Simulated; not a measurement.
Input file:

```yaml
crystal:
  periodic: [false, false, false]
  atoms:
    - {symbol: Ga, position_ang: [0.000000, 0.068058, 1.074262]}
    - {symbol: P, position_ang: [0.000000, 0.224776, -2.080757]}
    - {symbol: N, position_ang: [0.000000, -0.712125, -0.687525]}
    - {symbol: H, position_ang: [0.000000, -1.719206, -0.815467]}
basis:
  gaussian: {orbitals: cc-pVDZ}
total_charge: 1
magnetization: {spin_polarized: false, initial_magnetization: 1}
correlation: {method: bccd_t, electrons: outside_noble_gas}
```

```sh
$ dft run in.yaml --threads 1 --pin off --events-out ev --progress --plain --max-ram 2393MiB
```

Output:

```
696 factors; integrals over basis functions are off by at most 1.4e-3 eV
mean field evaluation 1: about -63088.7315 eV, gradient 5.5e1 eV
mean field evaluation 2: about -63088.7388 eV, gradient 5.5e1 eV
mean field evaluation 4: about -63095.6402 eV, gradient 7.5e0 eV
mean field evaluation 8: about -63095.8889 eV, gradient 1.7e-1 eV
mean field evaluation 16: about -63095.8525 eV, gradient 1.6e0 eV
mean field evaluation 32: about -63094.7705 eV, gradient 3.0e-5 eV
mean field evaluation 64: about -63095.8503 eV, gradient 8.9e-1 eV
mean field evaluation 96: about -63094.7352 eV, gradient 1.9e0 eV
mean field evaluation 128: about -63092.4128 eV, gradient 3.2e-4 eV
mean field evaluation 160: about -63093.1891 eV, gradient 3.7e0 eV
...
cycle   3  -8.98715651 eV  change   -2.0e-3 eV  update   3.3e-3
cycle   4  -8.98331268 eV  change    3.8e-3 eV  update   2.0e-3
cycle   5  -8.98444797 eV  change   -1.1e-3 eV  update   1.3e-3
cycle   6  -8.98455197 eV  change   -1.0e-4 eV  update   5.7e-4
cycle   7  -8.98457073 eV  change   -1.9e-5 eV  update   2.3e-4
cycle   8  -8.98459012 eV  change   -1.9e-5 eV  update   1.1e-4
cycle   9  -8.98457633 eV  change    1.4e-5 eV  update   6.5e-5
cycle  10  -8.98455785 eV  change    1.8e-5 eV  update   3.3e-5
cycle  11  -8.98455649 eV  change    1.4e-6 eV  update   1.8e-5
cycle  12  -8.98455879 eV  change   -2.3e-6 eV  update   8.9e-6
perturbative correction -0.39815489 eV, -0.0146319223 hartree
Total energy: -63105.27207256 eV, -2319.0759743768 hartree
```

Ran on 1 thread of Arm Neoverse V1, shared host: 20 s wall, 0.21 GiB peak host memory.
